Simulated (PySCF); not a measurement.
C₃H₃F₃.
Z-matrix (Å and degrees, PBE0-D3(BJ)/def2-SVP geometry), rows numbered from 1:
```
F 
C   1  1.3227
C   2  1.3283  1  122.32
C   3  1.4901  2  122.17  1   179.86
F   4  1.3542  3  110.11  2  -122.35
F   4  1.3533  3  111.11  2    -2.90
H   2  1.0935  1  113.34  3  -179.81
H   3  1.0928  2  120.46  1    -0.17
H   4  1.1056  3  112.46  2   117.99
```

Method used: PBE0-D3(BJ)/def2-SVP geometry optimisation, gas phase (PySCF).

Masses are those of the commonest isotopes; rigid-rotor values at the optimised geometry. The values belong to one conformer with, in the numbering `[F:1]/[CH:2]=[CH:3]/[CH:4]([F:5])[F:6]`, C2–C3–C4–F5 -122°.

Q: What are A, B and C (GHz)?

A: Ia = 59.17, Ib = 268.64, Ic = 310.12 u·Å²; 505379 MHz·u·Å²/I gives 8542, 1881 and 1630 MHz, that is A = 8.5418, B = 1.8812, C = 1.6296 GHz.

Q: Classify the top.

A: A near-prolate asymmetric top. Ray's parameter κ = (2B − A − C)/(A − C) = -0.927; −1 is the prolate and +1 the oblate limit.

Q: Is it planar, by Δ = Ic − Ia − Ib?

A: Not planar: Δ = Ic − Ia − Ib = -17.68 u·Å². For a rigid frame Δ = −2 Σ m c², so Σ m c² = 8.84 u·Å² lies off the ab plane: 2.71 from hydrogen and 6.14 from heavier atoms. The atom farthest from that plane is 1.44 Å away.

Q: Give the other two planar moments, Paa and Pbb, and the rms extents of the mass along the axes.

A: Paa = Σ m a² = (Ib + Ic − Ia)/2 = 259.80 and Pbb = Σ m b² = (Ia + Ic − Ib)/2 = 50.32 u·Å². With the mass M = 96.02 u, the rms extents √(P/M) along a, b and c are 1.64, 0.72, 0.30 Å.

Q: List the rotational levels J(Ka,Kc) to J = 2 (K).

A: Above 0(0,0), as E/k:
J = 1: 1(0,1) 0.168, 1(1,1) 0.488, 1(1,0) 0.500
J = 2: 2(0,2) 0.505, 2(1,2) 0.813, 2(1,1) 0.849, 2(2,1) 1.808, 2(2,0) 1.809
Those of J = 1 are B + C, A + C and A + B.

Q: Predict some low-J microwave lines.

A: The dipole components are |μa| = 0.36 D, |μb| = 0.07 D, |μc| = 1.30 D. The squared components, which scale the intensities, stand as 0.08 : 0.00 : 1.00 (a : b : c). Some of the stronger lines:

| type | branch | J(Ka,Kc) | MHz | lower level (cm⁻¹) |
| --- | --- | --- | --- | --- |
| a | Q | 2(1,1) ← 2(1,2) | 755 | 0.565 |
| a | R | 1(0,1) ← 0(0,0) | 3511 | 0.000 |
| c | Q | 2(1,2) ← 2(0,2) | 6416 | 0.351 |
| c | Q | 1(1,1) ← 1(0,1) | 6661 | 0.117 |
| a | R | 2(1,2) ← 1(1,1) | 6770 | 0.339 |
| a | R | 2(0,2) ← 1(0,1) | 7015 | 0.117 |
| a | R | 2(1,1) ← 1(1,0) | 7273 | 0.348 |
| c | R | 1(1,0) ← 0(0,0) | 10423 | 0.000 |
| c | R | 2(1,1) ← 1(0,1) | 14186 | 0.117 |
| c | Q | 2(2,1) ← 2(1,1) | 19982 | 0.590 |
| c | R | 2(2,0) ← 1(1,0) | 27262 | 0.348 |
| c | R | 2(2,1) ← 1(1,1) | 27507 | 0.339 |

Whether it is a minimum is left open (no frequencies). No vibrational averaging or centrifugal distortion is included, and the geometry carries the error of its method.

The PBE0-D3(BJ)/def2-SVP geometry optimisation behind this (9 atoms in its input) took 37 s on one thread of Intel Xeon Platinum 8259CL, with a peak memory of 0.4 GiB. The host was shared with other jobs.
